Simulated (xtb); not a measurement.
xtb input:

```bash
xtb mol.xyz --gfn 2 --sp --chrg -1 --uhf 0
```
mol.xyz:
```
1

Cs     0.00000000     0.00000000     0.00000000
```

What final total energy does it print?

-0.25891 Eh (GFN2-xTB).
